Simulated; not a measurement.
## Nudged elastic band run: C$_{3}$H$_{5}$ClO

The input (input.yaml):

```yaml
crystal:
  periodic: [false, false, false]
  atoms:
    - { symbol: C, position_ang: [-0.41436, -0.378844, 1.285025] }
    - { symbol: C, position_ang: [0.201385, -0.268127, 0.076411] }
    - { symbol: O, position_ang: [1.047188, -1.232896, -0.522364] }
    - { symbol: C, position_ang: [0.053975, 0.963187, -0.821858] }
    - { symbol: Cl, position_ang: [-1.163074, 0.659272, -2.201843] }
    - { symbol: H, position_ang: [-1.058743, 0.425479, 1.663074] }
    - { symbol: H, position_ang: [-0.29265, -1.27013, 1.918491] }
    - { symbol: H, position_ang: [1.023886, -2.003136, 0.171354] }
    - { symbol: H, position_ang: [-0.329665, 1.831958, -0.247335] }
    - { symbol: H, position_ang: [1.015057, 1.222136, -1.317856] }
basis:
  gaussian: { orbitals: STO-3G }
hamiltonian:
  xc: pbe
  dispersion: d4
neb:
  order_check: false
  images: 5
  f_tol: 0.03
  max_iterations: 60
  final_atoms:
    - { symbol: C, position_ang: [-0.46203876, -0.01435949, 1.04813728] }
    - { symbol: C, position_ang: [0.33877369, -0.15147234, -0.25460588] }
    - { symbol: O, position_ang: [1.51175592, -0.96224568, -0.24750864] }
    - { symbol: C, position_ang: [0.00748251, 0.45133239, -1.43465368] }
    - { symbol: Cl, position_ang: [-1.44520449, 1.50138203, -1.59906857] }
    - { symbol: H, position_ang: [-1.32144057, 0.65971942, 0.87948383] }
    - { symbol: H, position_ang: [-0.84380993, -1.00097817, 1.38211634] }
    - { symbol: H, position_ang: [1.5373262, -1.28693266, 0.73583436] }
    - { symbol: H, position_ang: [0.16959621, 0.40845011, 1.85615189] }
    - { symbol: H, position_ang: [0.59055821, 0.34400339, -2.36278794] }
  initial_path:
    images:
      - { positions_ang: [[-0.41436, -0.378844, 1.285025], [0.201385, -0.268127, 0.076411], [1.047188, -1.232896, -0.522364], [0.053975, 0.963187, -0.821858], [-1.163074, 0.659272, -2.201843], [-1.058743, 0.425479, 1.663074], [-0.29265, -1.27013, 1.918491], [1.023886, -2.003136, 0.171354], [-0.329665, 1.831958, -0.247335], [1.015057, 1.222136, -1.317856]] }
      - { positions_ang: [[-0.41366803, -0.33768469, 1.25540183], [0.17511812, -0.22112878, 0.04456993], [1.01677089, -1.19067019, -0.50863635], [0.04174304, 0.9940454, -0.86616715], [-1.16431791, 0.63995323, -2.23002964], [-1.08395876, 0.47709673, 1.61984196], [-0.28742792, -1.19814585, 1.8947698], [1.02257189, -1.94430321, 0.16707589], [-0.20123843, 1.46744775, -0.03908766], [0.97740611, 1.26228861, -1.33463962]] }
      - { positions_ang: [[-0.41297605, -0.29652537, 1.22577866], [0.14885124, -0.17413057, 0.01272886], [0.98635379, -1.14844439, -0.4949087], [0.02951109, 1.0249038, -0.9104763], [-1.16556183, 0.62063446, -2.25821627], [-1.10917452, 0.52871446, 1.57660992], [-0.28220585, -1.1261617, 1.87104861], [1.02125778, -1.88547042, 0.16279779], [-0.07281186, 1.1029375, 0.16915968], [0.93975522, 1.30244123, -1.35142323]] }
      - { positions_ang: [[-0.41228408, -0.25536606, 1.19615548], [0.12258436, -0.12713235, -0.01911222], [0.95593668, -1.10621858, -0.48118105], [0.01727913, 1.05576219, -0.95478545], [-1.16680574, 0.60131569, -2.28640291], [-1.13439028, 0.58033219, 1.53337789], [-0.27698377, -1.05417756, 1.84732741], [1.01994367, -1.82663763, 0.15851968], [0.05561471, 0.73842725, 0.37740703], [0.90210433, 1.34259384, -1.36820685]] }
      - { positions_ang: [[-0.42886897, -0.17503054, 1.14681608], [0.19464747, -0.13524568, -0.0976101], [1.14120976, -1.05822761, -0.40329025], [0.01401359, 0.85428559, -1.11474153], [-1.25960532, 0.9013378, -2.05729146], [-1.19674038, 0.6067946, 1.3154132], [-0.46592583, -1.03644443, 1.69225705], [1.19240451, -1.64673597, 0.35095791], [0.09360854, 0.62843487, 0.87032198], [0.79825563, 1.00973036, -1.69973388]] }
      - { positions_ang: [[-0.44545386, -0.09469502, 1.09747668], [0.26671058, -0.14335901, -0.17610799], [1.32648284, -1.01023665, -0.32539944], [0.01074805, 0.65280899, -1.27469761], [-1.35240491, 1.20135992, -1.82818002], [-1.25909048, 0.63325701, 1.09744852], [-0.65486788, -1.0187113, 1.5371867], [1.36486536, -1.46683432, 0.54339613], [0.13160237, 0.51844249, 1.36323694], [0.69440692, 0.67686688, -2.03126091]] }
      - { positions_ang: [[-0.46203876, -0.01435949, 1.04813728], [0.33877369, -0.15147234, -0.25460588], [1.51175592, -0.96224568, -0.24750864], [0.00748251, 0.45133239, -1.43465368], [-1.44520449, 1.50138203, -1.59906857], [-1.32144057, 0.65971942, 0.87948383], [-0.84380993, -1.00097817, 1.38211634], [1.5373262, -1.28693266, 0.73583436], [0.16959621, 0.40845011, 1.85615189], [0.59055821, 0.34400339, -2.36278794]] }
```

Launched with:

```bash
$ dft run input.yaml --threads 1 --pin off --max-ram 2048MiB --backend cpu --events-out ev --progress --plain --runs-dir out
```

Output, in part (warnings, iteration lines, the closing report on the highest movable image, with atoms numbered from 0):

```
NEB end point (image 0): max|allowed force component| = 1.609e-2 eV/Å (the criterion of neb.relax_end_points is 1.000e-2)
NEB end point (image 6): max|allowed force component| = 9.514e-3 eV/Å (the criterion of neb.relax_end_points is 1.000e-2)
NEB iter   1: max|band force component| = 1.663e1 eV/Å  barrier→ = 9.1931 eV  barrier← = 9.2748 eV  Δτ_max = 0.1992 Å  (163 SCF iters)
NEB iter   2: max|band force component| = 6.482e0 eV/Å  barrier→ = 5.8367 eV  barrier← = 5.9184 eV  Δτ_max = 0.1989 Å  (148 SCF iters)
NEB iter   3: max|band force component| = 3.039e0 eV/Å  barrier→ = 5.0167 eV  barrier← = 5.0985 eV  Δτ_max = 0.1916 Å  (138 SCF iters)
NEB iter   4: max|band force component| = 1.309e0 eV/Å  barrier→ = 5.2555 eV  barrier← = 5.3372 eV  Δτ_max = 0.1958 Å  (139 SCF iters)
NEB iter   5: max|band force component| = 1.355e0 eV/Å  barrier→ = 5.0325 eV  barrier← = 5.1143 eV  Δτ_max = 0.0967 Å  (140 SCF iters)
NEB iter   6: max|band force component| = 2.144e0 eV/Å  barrier→ = 4.5689 eV  barrier← = 4.6506 eV  Δτ_max = 0.0497 Å  (140 SCF iters)
NEB iter   7: max|band force component| = 1.802e0 eV/Å  barrier→ = 4.2610 eV  barrier← = 4.3427 eV  Δτ_max = 0.0392 Å  (129 SCF iters)
NEB iter   8: max|band force component| = 1.413e0 eV/Å  barrier→ = 4.0973 eV  barrier← = 4.1790 eV  Δτ_max = 0.0766 Å  (138 SCF iters)
NEB iter   9: max|band force component| = 1.022e0 eV/Å  barrier→ = 3.6985 eV  barrier← = 3.7802 eV  Δτ_max = 0.0970 Å  (135 SCF iters)
NEB iter  10: max|band force component| = 1.397e0 eV/Å  barrier→ = 3.0247 eV  barrier← = 3.1065 eV  Δτ_max = 0.0478 Å  (133 SCF iters)
NEB iter  11: max|band force component| = 1.389e0 eV/Å  barrier→ = 2.9437 eV  barrier← = 3.0254 eV  Δτ_max = 0.0959 Å  (131 SCF iters)
NEB iter  12: max|band force component| = 6.947e-1 eV/Å  barrier→ = 2.5013 eV  barrier← = 2.5830 eV  Δτ_max = 0.1903 Å  (129 SCF iters)
NEB iter  13: max|band force component| = 3.306e0 eV/Å  barrier→ = 2.1433 eV  barrier← = 2.2250 eV  CI = image 3  Δτ_max = 0.1900 Å  (126 SCF iters)
NEB iter  14: max|band force component| = 3.424e0 eV/Å  barrier→ = 1.9638 eV  barrier← = 2.0455 eV  CI = image 3  Δτ_max = 0.1997 Å  (129 SCF iters)
NEB iter  15: max|band force component| = 2.881e0 eV/Å  barrier→ = 1.8225 eV  barrier← = 1.9043 eV  CI = image 3  Δτ_max = 0.1992 Å  (133 SCF iters)
NEB iter  16: max|band force component| = 4.465e0 eV/Å  barrier→ = 2.5832 eV  barrier← = 2.6649 eV  CI = image 3  Δτ_max = 0.2000 Å  (135 SCF iters)
NEB iter  17: max|band force component| = 4.021e0 eV/Å  barrier→ = 3.7081 eV  barrier← = 3.7898 eV  CI = image 3  Δτ_max = 0.2000 Å  (135 SCF iters)
NEB iter  18: max|band force component| = 3.461e0 eV/Å  barrier→ = 4.8770 eV  barrier← = 4.9587 eV  CI = image 3  Δτ_max = 0.1970 Å  (136 SCF iters)
NEB iter  19: max|band force component| = 3.018e0 eV/Å  barrier→ = 4.7972 eV  barrier← = 4.8789 eV  CI = image 3  Δτ_max = 0.0993 Å  (150 SCF iters)
NEB iter  20: max|band force component| = 2.564e0 eV/Å  barrier→ = 4.8401 eV  barrier← = 4.9218 eV  CI = image 3  Δτ_max = 0.0963 Å  (137 SCF iters)
NEB iter  21: max|band force component| = 1.175e0 eV/Å  barrier→ = 4.8465 eV  barrier← = 4.9283 eV  CI = image 3  Δτ_max = 0.0995 Å  (141 SCF iters)
NEB iter  22: max|band force component| = 7.340e-1 eV/Å  barrier→ = 4.7663 eV  barrier← = 4.8481 eV  CI = image 3  Δτ_max = 0.1283 Å  (136 SCF iters)
NEB iter  23: max|band force component| = 3.842e-1 eV/Å  barrier→ = 4.6922 eV  barrier← = 4.7739 eV  CI = image 3  Δτ_max = 0.0603 Å  (135 SCF iters)
NEB iter  24: max|band force component| = 3.794e-1 eV/Å  barrier→ = 4.6699 eV  barrier← = 4.7517 eV  CI = image 3  Δτ_max = 0.0302 Å  (131 SCF iters)
NEB iter  25: max|band force component| = 3.275e-1 eV/Å  barrier→ = 4.6649 eV  barrier← = 4.7466 eV  CI = image 3  Δτ_max = 0.0258 Å  (123 SCF iters)
NEB iter  26: max|band force component| = 3.027e-1 eV/Å  barrier→ = 4.6627 eV  barrier← = 4.7444 eV  CI = image 3  Δτ_max = 0.0105 Å  (122 SCF iters)
NEB iter  27: max|band force component| = 2.018e-1 eV/Å  barrier→ = 4.6610 eV  barrier← = 4.7427 eV  CI = image 3  Δτ_max = 0.0068 Å  (104 SCF iters)
NEB iter  28: max|band force component| = 6.469e-2 eV/Å  barrier→ = 4.6597 eV  barrier← = 4.7414 eV  CI = image 3  Δτ_max = 0.0085 Å  (104 SCF iters)
NEB iter  29: max|band force component| = 2.818e-2 eV/Å  barrier→ = 4.6593 eV  barrier← = 4.7410 eV  CI = image 3  Δτ_max = 0.0000 Å  (237 SCF iters)
Total energy: -17541.58543829 eV, -644.6413747435 hartree
Atom 0 at    -0.459102    -0.157649     1.122894 Å, force    -0.023606    -0.000913    -0.003939 eV/Å
Atom 1 at     0.164841    -0.358228    -0.197541 Å, force    -0.005453    -0.005128     0.023480 eV/Å
Atom 2 at     1.221435    -1.214924    -0.415973 Å, force     0.010598     0.004286    -0.010697 eV/Å
Atom 3 at     0.166685     0.936819    -0.986523 Å, force     0.004991    -0.010378     0.021402 eV/Å
Atom 4 at    -1.519065     1.376760    -1.615470 Å, force     0.004979    -0.002194     0.003888 eV/Å
Atom 5 at    -1.517508     0.145395     1.070465 Å, force    -0.003194    -0.001383     0.010836 eV/Å
Atom 6 at    -0.232810    -0.891802     1.913090 Å, force     0.007050    -0.010965    -0.006749 eV/Å
Atom 7 at     1.238760    -1.828571     0.424922 Å, force    -0.006422    -0.000292     0.005370 eV/Å
Atom 8 at     0.153536     1.017998     0.537517 Å, force     0.012999     0.018651    -0.043248 eV/Å
Atom 9 at     0.866227     0.923100    -1.850283 Å, force    -0.001942     0.008316    -0.000343 eV/Å
Dipole moment:     0.511187    -0.741691     0.454860 e Å
```

It converged. Neighbouring images differ by up to 4.2 eV, so the band resolves the path poorly. A vibrational analysis at the climbing image gives one clearly imaginary mode, 3572i cm⁻¹: a first-order saddle point. Another band between the same ends, with other settings, climbed to 3.16 eV only, so this may not be the lowest route. The orbitals stay closed-shell, which can raise the energy where a bond breaks towards radicals; this wasn't checked here. Limits of this set-up: minimal basis.

Final band (atoms are numbered from 1 in the order of the input):

| image | path coordinate (Å) | energy (eV) | C4–H9 (Å) | C1–H9 (Å) |
| --- | --- | --- | --- | --- |
| 0 | 0.00 | 0.00 | 1.11 | 2.69 |
| 1 | 0.86 | 0.03 | 1.11 | 2.79 |
| 2 | 1.72 | 0.68 | 1.12 | 2.35 |
| 3 | 2.58 | 4.66 | 1.53 | 1.45 |
| 4 | 3.52 | 0.46 | 2.52 | 1.11 |
| 5 | 4.47 | -0.06 | 3.08 | 1.11 |
| 6 | 5.41 | -0.08 | 3.30 | 1.11 |

Time of the run: 5.7 min on 1 thread of Intel(R) Xeon(R) Platinum 8259CL CPU @ 2.50GHz (Skylake/Cascade Lake), with other jobs on the host, peak memory 0.11 GiB.
